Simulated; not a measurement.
A run for the program: R-CCSD(T)/aug-cc-pV(D+d)Z on PH3 (SMILES P). Files ending in .json are basis or fitting sets from the Basis Set Exchange.

Input:
```yaml
crystal:
  periodic: [false, false, false]
  atoms:
    - {symbol: P, position_ang: [0.11014149, -0.29786893, 0.05658711]}
    - {symbol: H, position_ang: [1.35459819, -0.92604765, 0.31148296]}
    - {symbol: H, position_ang: [0.32097764, -0.24325078, -1.34628937]}
    - {symbol: H, position_ang: [0.62145483, 1.00530653, 0.27668708]}
basis:
  gaussian:
    orbitals: aug-cc-pV_D+d_Z.json
magnetization: {spin_polarized: false}
correlation: {method: ccsd_t, electrons: outside_noble_gas}
scf: {lower_state_search: off}
```

The log:

```
WARN dft: RAYON_NUM_THREADS=1 ignored (pool sized by the plan → 1); use --threads N
Functional definition: HF
these checks for a lower state are left out or cut short: stability, starts, cluster_reference, orbital_swaps, neighbouring_geometries, increment
integrals: 0.03 GiB planned
574 factors; integrals over basis functions are off by at most 9.1e-4 eV
mean field: 0.09 GiB planned
mean field evaluation 1: about -9318.6964 eV, gradient 9.6e0 eV
mean field evaluation 2: about -9318.6966 eV, gradient 9.6e0 eV
mean field evaluation 4: about -9319.2814 eV, gradient 9.3e-1 eV
mean field evaluation 8: about -9319.2888 eV, gradient 2.9e-4 eV
mean field -9319.28875258 eV, -342.4775448167 hartree, gradient 4.1e-7 eV, S^2 0.000000; 0 other end points of the search recorded, 0 dependent functions left out
5 core orbitals not correlated
reference -9319.28875258 eV, -342.4775448167 hartree; 4, 4 occupied and 50, 50 virtual orbitals, 574 factors
second order -3.86622615 eV of doubles, -0.00000000 eV of singles
coupled cluster: 0.10 GiB planned
cycle   1  -4.46373418 eV  change   -6.0e-1 eV  update   5.8e-2
cycle   2  -4.67304974 eV  change   -2.1e-1 eV  update   2.0e-2
cycle   3  -4.68249848 eV  change   -9.4e-3 eV  update   5.1e-3
cycle   4  -4.68123548 eV  change    1.3e-3 eV  update   1.6e-3
cycle   5  -4.68085985 eV  change    3.8e-4 eV  update   4.7e-4
cycle   6  -4.68081340 eV  change    4.6e-5 eV  update   1.3e-4
cycle   7  -4.68082947 eV  change   -1.6e-5 eV  update   4.4e-5
cycle   8  -4.68083450 eV  change   -5.0e-6 eV  update   1.4e-5
cycle   9  -4.68083150 eV  change    3.0e-6 eV  update   3.6e-6
perturbative correction -0.13010705 eV, -0.0047813459 hartree
Total energy: -9324.09969113 eV, -342.6543435473 hartree
Checks for a lower state left out: stability, starts, cluster_reference, orbital_swaps, neighbouring_geometries, increment
```

Self-consistency was reached.

Cost: very roughly 1.1 core-seconds.
